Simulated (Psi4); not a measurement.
# UMP2/CBS (density fitting, density fitting for correlation, extrapolation mp2/cc-pv[dt]z) run of BNH3O (SMILES N[B]O)

What is the energy difference between two shapes of BNH3O at UMP2/CBS (density fitting, density fitting for correlation, extrapolation mp2/cc-pv[dt]z)? 

The calculation is run with Psi4 1.11.

1 further run of the same task is left out (set aside as unsound or not needed).

### 1 The structure to begin with

BNH3O: 6 atoms, total charge 0, spin state doublet. As SMILES, `N[B]O`. Geometry: relaxed at PBE0-D4/def2-TZVP. This is one conformer, not always the lowest.

Bond lengths: N1–B2 1.390 Å, B2–O3 1.359 Å, N1–H4 1.002 Å, N1–H5 1.010 Å, O3–H6 0.958 Å. Angles: N1–B2–O3 122.6°, B2–N1–H4 122.8°, B2–N1–H5 122.6°, B2–O3–H6 113.3°, H4–N1–H5 114.6°.

### 2 The energy at UMP2/CBS (density fitting, density fitting for correlation, extrapolation mp2/cc-pv[dt]z)

The input, calc.py:

```python
import psi4

psi4.set_memory(1600000000)
psi4.set_num_threads(1)
psi4.set_output_file('output.dat', False)

geom = psi4.geometry("""
0 2
N     -0.781300     0.184600    -0.560400
B      0.032600    -0.490400     0.341500
O      1.270200    -0.047100     0.684600
H     -1.694900    -0.139800    -0.815500
H     -0.498900     1.042700    -1.012000
H      1.714300    -0.614000     1.315700
no_reorient
no_com
""")

psi4.set_options({
    'reference': 'uhf',
    'freeze_core': True,
})

energy_value, wavefunction = psi4.energy("mp2/cc-pv[dt]z", return_wfn=True)
print('E =', round(energy_value, 9))
```

The run is started by

```bash
$ python calc.py
```

output.dat:

```text
[...]
  Running in c1 symmetry.
[...]
  Nuclear repulsion =   61.438460054717602
[...]
  Multiplicity = 2
[...]
  Nalpha       = 12
  Nbeta        = 11
[...]
    Number of basis functions: 132
[...]
   @DF-UHF iter   1:  -155.69543962904595   -8.31581e-01   4.49450e-03 DIIS/ADIIS
[...]
   @DF-UHF iter  15:  -155.78908595947161   -7.95808e-13   6.94452e-09 DIIS
[...]
   @S^2 Observed:                7.539109127E-01
[...]
    Orbital Energies [Eh]
    ---------------------
    Alpha Occupied:
       1A    -20.560580     2A    -15.544930     3A     -7.631680
       4A     -1.360440     5A     -1.151217     6A     -0.757154
       7A     -0.678039     8A     -0.632261     9A     -0.603249
      10A     -0.537502    11A     -0.411319    12A     -0.323908
    Alpha Virtual:
      13A      0.194033    14A      0.196832    15A      0.208998
      16A      0.252186    17A      0.338331    18A      0.350972
      19A      0.487828    20A      0.495611    21A      0.674960
      22A      0.710522    23A      0.754802    24A      0.814193
      25A      0.912335    26A      0.935298    27A      0.998386
[...]
  @DF-UHF Final Energy:  -155.78908595947161
   => Energetics <=
    Nuclear Repulsion Energy =             61.4384600547176021
    One-Electron Energy =                -334.5034991337430483
    Two-Electron Energy =                 117.2759531195538329
    Total Energy =                       -155.7890859594716062
  UHF NO Occupations:
  HONO-2 :   10  A 1.9993893
  HONO-1 :   11  A 1.9988553
[...]
 Multipole Moments:
 ------------------------------------------------------------------------------------
     Multipole            Electronic (a.u.)      Nuclear  (a.u.)        Total (a.u.)
 ------------------------------------------------------------------------------------
 L = 1.  Multiply by 2.5417464519 to convert [e a0] to [Debye]
 Dipole X            :         -8.4684663            8.2694415           -0.1990248
 Dipole Y            :          2.3228536           -2.3578113           -0.0349577
 Dipole Z            :         -5.2768540            5.1961799           -0.0806741
 Magnitude           :                                                    0.2175803
[...]
```

The script printed:

```text
E = -156.420087741
```

Run time: 7.8 s. Hardware: 1 thread of Intel Xeon Platinum 8175M at 2.50GHz (Skylake/Cascade Lake), shared host; peak memory 0.26 GiB.

### 3 The distorted shape at the same level

The input, calc.dat:

```
memory 1600 MB

molecule system {
  0 2
  N     -1.45425008     0.34350119    -1.09521534
  B      0.06565475    -0.93500058     0.67292580
  O      2.38628190    -0.11841591     1.32984941
  H     -3.17024234    -0.24247454    -1.56769790
  H     -0.99564945     2.06333337    -1.92621107
  H      3.21419926    -1.12225543     2.43815110
  units au
  no_reorient
  no_com
}

set {
  reference uhf
  freeze_core true
}

E, wfn = energy("mp2/cc-pv[dt]z", return_wfn=True)
print_variables()
```

The run is started by

```bash
$ psi4 -i calc.dat -o calc.out -n 1
```

calc.out:

```text
[...]
  Running in c1 symmetry.
[...]
  Nuclear repulsion =   61.541220749268639
[...]
  Multiplicity = 2
[...]
  Nalpha       = 12
  Nbeta        = 11
[...]
    Number of basis functions: 132
[...]
   @DF-UHF iter   1:  -155.69397015969543   -8.18600e-01   4.49926e-03 DIIS/ADIIS
[...]
   @DF-UHF iter  15:  -155.78576342446505   -4.54747e-13   5.10518e-09 DIIS
[...]
   @S^2 Observed:                7.539936513E-01
[...]
    Orbital Energies [Eh]
    ---------------------
    Alpha Occupied:
       1A    -20.558318     2A    -15.545759     3A     -7.635402
       4A     -1.378852     5A     -1.144190     6A     -0.775724
       7A     -0.667165     8A     -0.635122     9A     -0.607298
      10A     -0.542314    11A     -0.408611    12A     -0.325988
    Alpha Virtual:
      13A      0.191861    14A      0.200138    15A      0.212332
      16A      0.252460    17A      0.337353    18A      0.350609
      19A      0.486850    20A      0.494544    21A      0.672855
      22A      0.699601    23A      0.771682    24A      0.816831
      25A      0.931425    26A      0.936217    27A      1.000069
[...]
  @DF-UHF Final Energy:  -155.78576342446505
   => Energetics <=
    Nuclear Repulsion Energy =             61.5412207492686392
    One-Electron Energy =                -334.6387023827995790
    Two-Electron Energy =                 117.3117182090659014
    Total Energy =                       -155.7857634244650455
  UHF NO Occupations:
  HONO-2 :   10  A 1.9993628
  HONO-1 :   11  A 1.9988522
[...]
 Multipole Moments:
 ------------------------------------------------------------------------------------
     Multipole            Electronic (a.u.)      Nuclear  (a.u.)        Total (a.u.)
 ------------------------------------------------------------------------------------
 L = 1.  Multiply by 2.5417464519 to convert [e a0] to [Debye]
 Dipole X            :         -8.4676548            8.2870859           -0.1805690
 Dipole Y            :          2.5223264           -2.5192184            0.0031079
 Dipole Z            :         -5.3334558            5.2811590           -0.0522968
 Magnitude           :                                                    0.1880153
[...]
```

It took 7.2 s on 1 thread of Intel Xeon Platinum 8175M at 2.50GHz (Skylake/Cascade Lake), shared host; peak memory 0.25 GiB.

### 4 Summary of results

Level: UMP2/CBS (density fitting, density fitting for correlation, extrapolation mp2/cc-pv[dt]z).

```
                                          quantity          value
                         first shape: total energy  -156.42009 Eh
                   first shape: correlation energy     -576.4 mEh
    first shape: ⟨S²⟩ of the reference determinant          0.754
                     distorted shape: total energy  -156.41547 Eh
               distorted shape: correlation energy     -574.6 mEh
distorted shape: ⟨S²⟩ of the reference determinant          0.754
            energy change with the atoms displaced       0.126 eV
```

With the atoms displaced the energy rises by 0.13 eV (12.1 kJ/mol). The first shape isn't relaxed at this level, so the change isn't measured from a minimum.
